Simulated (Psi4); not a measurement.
# SiHClF (SMILES F[SiH]Cl): UPBE/6-311+G(d,p) (sweep point 7), part 2 of 2

Psi4 1.11. Earlier steps stand in the parts before.

## 3. The quartet at the same level

clfhsi.dat

```
memory 1600 mb

molecule {
  0 4
  F     -0.992950    -0.342310     1.062500
  Si    -0.204890    -0.223210    -0.347440
  Cl     1.732630    -0.546640     0.075470
  H     -0.534790     1.112160    -0.790530
  units angstrom
  symmetry c1
}

set {
  basis                6-311+G**
  reference            uks
  puream               true
  scf_type             pk
  dft_radial_points    150
  dft_spherical_points 974
  maxiter              150
}

e_tot = energy("pbe")
```

Launch:

```
psi4 -i clfhsi.dat -o clfhsi.out -n 1
```

clfhsi.out:

```text
Psi4 1.11 release

   => Loading Basis Set <=

    Name: 6-311+G**
    Role: ORBITAL
    Keyword: BASIS

         ---------------------------------------------------------
                                   SCF
                              UKS Reference
                        1 Threads,   1525 MiB Core
         ---------------------------------------------------------

  ==> Geometry <==

    Molecular point group: c1
    Full point group: C1

    Geometry (in Angstrom), charge = 0, multiplicity = 4:

       Center              X                  Y                   Z               Mass
    ------------   -----------------  -----------------  -----------------  -----------------
         F           -1.420335095088     0.028296873299     0.914126455122    18.998403162730
         SI          -0.632275095088     0.147396873299    -0.495813544878    27.976926534650
         CL           1.305244904912    -0.176033126701    -0.072903544878    34.968852682000
         H           -0.962175095088     1.482766873299    -0.938903544878     1.007825032230

  Running in c1 symmetry.

  Rotational constants: A =      0.74253  B =      0.14489  C =      0.12351 [cm^-1]
  Rotational constants: A =  22260.38077  B =   4343.60020  C =   3702.82770 [MHz]
  Nuclear repulsion =  141.879665378919924

  Charge       = 0
  Multiplicity = 4
  Electrons    = 41
  Nalpha       = 22
  Nbeta        = 19

  ==> Algorithm <==

  SCF Algorithm Type is PK.
  DIIS enabled.
  MOM disabled.
  Fractional occupation disabled.
  Guess Type is SAD.
  Energy threshold   = 1.00e-06
  Density threshold  = 1.00e-06
  Integral threshold = 1.00e-12

  ==> Primary Basis <==

  Basis Set: 6-311+G**
    Blend: 6-311+G**
    Number of shells: 42
    Number of basis functions: 88
    Number of Cartesian functions: 91
    Spherical Harmonics?: true
    Max angular momentum: 2

  ==> DFT Potential <==

   => LibXC <=

    Version 7.1.2

   => Composite Functional: PBE <=

    PBE GGA Exchange-Correlation Functional

    Deriv               =              1
    GGA                 =           TRUE
    Meta                =          FALSE

    Exchange Hybrid     =          FALSE
    MP2 Hybrid          =          FALSE

   => Exchange Functionals <=

    1.0000     XC_GGA_X_PBE

   => Correlation Functionals <=

    1.0000     XC_GGA_C_PBE

   => LibXC Density Thresholds  <==

    XC_GGA_C_PBE:  1.00E-12
    XC_GGA_X_PBE:  1.00E-15

   => Molecular Quadrature <=

    Radial Scheme          =       TREUTLER
    Pruning Scheme         =           NONE
    Nuclear Scheme         =       TREUTLER

    Blocking Scheme        =         OCTREE
    BS radius alpha        =              1
    Pruning alpha          =              1
    Radial Points          =            150
    Spherical Points       =            974
    Total Points           =         564386
    Total Blocks           =           3978
    Max Points             =            256
    Max Functions          =             85
    Weights Tolerance      =       1.00E-15

  ==> Integral Setup <==

  Using in-core PK algorithm.
   Calculation information:
      Number of atoms:                   4
      Number of AO shells:              42
      Number of primitives:             76
      Number of atomic orbitals:        91
      Number of basis functions:        88

      Integral cutoff                 1.00e-12
      Number of threads:                 1

  Performing in-core PK
  Using 15338972 doubles for integral storage.
  We computed 343559 shell quartets total.
  Whereas there are 408156 unique shell quartets.

  ==> DiskJK: Disk-Based J/K Matrices <==

    J tasked:                  Yes
    K tasked:                   No
    wK tasked:                  No
    Memory [MiB]:              457
    Schwarz Cutoff:          1E-12

  Cached 50.0% of DFT collocation blocks in 0.494 [GiB].

  Minimum eigenvalue in the overlap matrix is 3.5964330984E-03.
  Reciprocal condition number of the overlap matrix is 5.9075170899E-04.
    Using symmetric orthogonalization.

  ==> Pre-Iterations <==

  SCF Guess: Superposition of Atomic Densities via on-the-fly atomic UHF (no occupation information).

   -------------------------
    Irrep   Nso     Nmo
   -------------------------
     A         88      88
   -------------------------
    Total      88      88
   -------------------------

  ==> Iterations <==

                        Total Energy        Delta E     RMS |[F,P]|

   @UKS iter SAD:  -849.58290799927545   -8.49583e+02   0.00000e+00
   @UKS iter   1:  -849.31872688684541    2.64181e-01   7.40849e-03 ADIIS/DIIS
   @UKS iter   2:  -847.89008731114768    1.42864e+00   2.07860e-02 ADIIS/DIIS
   @UKS iter   3:  -849.26449845408638   -1.37441e+00   5.74397e-03 ADIIS/DIIS
   @UKS iter   4:  -849.40882167924747   -1.44323e-01   4.12548e-03 ADIIS/DIIS
   @UKS iter   5:  -849.45674317278281   -4.79215e-02   3.60330e-03 ADIIS/DIIS
   @UKS iter   6:  -849.49509713609154   -3.83540e-02   2.09931e-03 ADIIS/DIIS
   @UKS iter   7:  -849.52031950675575   -2.52224e-02   7.10816e-04 ADIIS/DIIS
   @UKS iter   8:  -849.52424774000099   -3.92823e-03   1.42430e-04 ADIIS/DIIS
   @UKS iter   9:  -849.52374927265510    4.98467e-04   3.03688e-04 ADIIS/DIIS
   @UKS iter  10:  -849.52425690933239   -5.07637e-04   1.43242e-04 ADIIS/DIIS
   @UKS iter  11:  -849.52441119594835   -1.54287e-04   1.83045e-05 DIIS
   @UKS iter  12:  -849.52441362716195   -2.43121e-06   4.67750e-06 DIIS
   @UKS iter  13:  -849.52441370483086   -7.76689e-08   2.72598e-06 DIIS
   @UKS iter  14:  -849.52441375825833   -5.34275e-08   1.00897e-06 DIIS
   @UKS iter  15:  -849.52441376106071   -2.80238e-09   8.29113e-07 DIIS
  Energy and wave function converged.

  ==> Post-Iterations <==

   Electrons on quadrature grid:
      Nalpha   =   22.0000000356 ; deviation = 3.560e-08
      Nbeta    =   19.0000000339 ; deviation = 3.395e-08
      Ntotal   =   41.0000000695 ; deviation = 6.955e-08

   @Spin Contamination Metric:   2.631848481E-03
   @S^2 Expected:                3.750000000E+00
   @S^2 Observed:                3.752631848E+00
   @S   Expected:                1.500000000E+00
   @S   Observed:                1.500000000E+00

    Orbital Energies [Eh]
    ---------------------

    Alpha Occupied:

       1A   -100.789103     2A    -65.473993     3A    -24.284121
       4A     -9.282274     5A     -7.109762     6A     -7.101256
       7A     -7.096039     8A     -5.129109     9A     -3.541955
      10A     -3.540292    11A     -3.537781    12A     -1.125033
      13A     -0.857147    14A     -0.551822    15A     -0.461773
      16A     -0.454511    17A     -0.418710    18A     -0.399292
      19A     -0.391254    20A     -0.374334    21A     -0.219724
      22A     -0.072812

    Alpha Virtual:

      23A     -0.052547    24A     -0.022132    25A      0.010863
      26A      0.018717    27A      0.024463    28A      0.031204
      29A      0.041447    30A      0.064168    31A      0.071095
      32A      0.108020    33A      0.178455    34A      0.195986
      35A      0.203692    36A      0.226585    37A      0.242162
      38A      0.251533    39A      0.299356    40A      0.318777
      41A      0.338873    42A      0.374941    43A      0.392786
      44A      0.405568    45A      0.480723    46A      0.490055
      47A      0.579097    48A      0.618657    49A      0.695662
      50A      0.707069    51A      0.742178    52A      0.798808
      53A      0.810143    54A      0.840284    55A      1.095721
      56A      1.112687    57A      1.123004    58A      1.216052
      59A      1.238799    60A      1.274025    61A      1.312115
      62A      1.347026    63A      1.407269    64A      1.838956
      65A      1.891082    66A      2.097015    67A      2.116463
      68A      2.244894    69A      2.432287    70A      3.631962
      71A      3.635141    72A      3.674219    73A      3.689472
      74A      3.958401    75A      5.396969    76A      6.114716
      77A      6.134712    78A      6.168677    79A      9.413890
      80A     11.062616    81A     11.146573    82A     11.188424
      83A     25.549112    84A     25.569225    85A     25.930330
      86A     66.276253    87A    140.250171    88A    214.700784

    Beta Occupied:

       1A   -100.784789     2A    -65.469186     3A    -24.277787
       4A     -9.278017     5A     -7.100264     6A     -7.096814
       7A     -7.092679     8A     -5.123347     9A     -3.536478
      10A     -3.531915    11A     -3.530180    12A     -1.111813
      13A     -0.830789    14A     -0.520363    15A     -0.440154
      16A     -0.423804    17A     -0.402871    18A     -0.369368
      19A     -0.358463

    Beta Virtual:

      20A     -0.350076    21A     -0.131840    22A     -0.028428
      23A     -0.011076    24A      0.003818    25A      0.037560
      26A      0.048411    27A      0.054193    28A      0.061761
      29A      0.072508    30A      0.089532    31A      0.094390
      32A      0.128488    33A      0.198898    34A      0.219739
      35A      0.228424    36A      0.251712    37A      0.269045
      38A      0.284540    39A      0.332609    40A      0.344705
      41A      0.365729    42A      0.410495    43A      0.418072
      44A      0.423553    45A      0.519592    46A      0.542824
      47A      0.629676    48A      0.668455    49A      0.732070
      50A      0.742487    51A      0.775592    52A      0.827427
      53A      0.847917    54A      0.881487    55A      1.127367
      56A      1.153434    57A      1.165959    58A      1.241068
      59A      1.272208    60A      1.299736    61A      1.328813
      62A      1.414035    63A      1.465010    64A      1.855904
      65A      1.959244    66A      2.121681    67A      2.136444
      68A      2.263667    69A      2.508885    70A      3.643103
      71A      3.646723    72A      3.688492    73A      3.704982
      74A      3.974771    75A      5.418560    76A      6.127798
      77A      6.148479    78A      6.181782    79A      9.423699
      80A     11.078176    81A     11.158241    82A     11.200561
      83A     25.562886    84A     25.580006    85A     25.938406
      86A     66.283136    87A    140.256265    88A    214.705674

    Final Occupation by Irrep:
              A
    DOCC [    19 ]
    SOCC [     3 ]
    NA   [    22 ]
    NB   [    19 ]

  @UKS Final Energy:  -849.52441376106071

   => Energetics <=

    Nuclear Repulsion Energy =            141.8796653789199240
    One-Electron Energy =               -1457.1312682237917215
    Two-Electron Energy =                 525.2597465608839684
    DFT Exchange-Correlation Energy =     -59.5325574770729844
    Empirical Dispersion Energy =           0.0000000000000000
    VV10 Nonlocal Energy =                  0.0000000000000000
    Total Energy =                       -849.5244137610607140

  UHF NO Occupations:
  HONO-2 :   20  A 1.0000000
  HONO-1 :   21  A 1.0000000
  HONO-0 :   22  A 1.0000000
  LUNO+0 :   23  A 0.0007092
  LUNO+1 :   24  A 0.0001845
  LUNO+2 :   25  A 0.0001760
  LUNO+3 :   26  A 0.0001288

Computation Completed

Properties will be evaluated at   0.000000,   0.000000,   0.000000 [a0]

Properties computed using the SCF density matrix

 Multipole Moments:

 ------------------------------------------------------------------------------------
     Multipole            Electronic (a.u.)      Nuclear  (a.u.)        Total (a.u.)
 ------------------------------------------------------------------------------------

 L = 1.  Multiply by 2.5417464519 to convert [e a0] to [Debye]
 Dipole X            :          1.7021911           -0.7707794            0.9314117
 Dipole Y            :         -1.3336341            1.5277147            0.1940806
 Dipole Z            :          1.7851179           -1.6866096            0.0985083
 Magnitude           :                                                    0.9565035

 ------------------------------------------------------------------------------------

	total time  =         22 seconds =       0.37 minutes

    Psi4 run time: 0:00:22.35
```

Wall time 23 s (1 thread of Intel Xeon 6975P-C (Granite Rapids), shared host); peak memory 0.88 GiB.

## 4. Results

What follows sums up all 2 parts.

Level: UPBE/6-311+G** (sweep point 7).

| quantity | value |
| --- | --- |
| doublet: total energy | -849.80176 Eh |
| doublet: dipole moment | 1.58 D |
| doublet: HOMO energy (highest over α and β) | -5.70 eV |
| doublet: LUMO energy (lowest over α and β) | -3.97 eV |
| doublet: ⟨S²⟩ | 0.751 |
| quartet: total energy | -849.52441 Eh |
| quartet: dipole moment | 2.43 D |
| quartet: HOMO energy (highest over α and β) | -1.98 eV |
| quartet: ⟨S²⟩ | 3.753 |
| vertical energy of the quartet above the doublet | 7.547 eV |

**Reading.** At this shape the quartet lies 7.55 eV (728 kJ/mol) above the doublet.
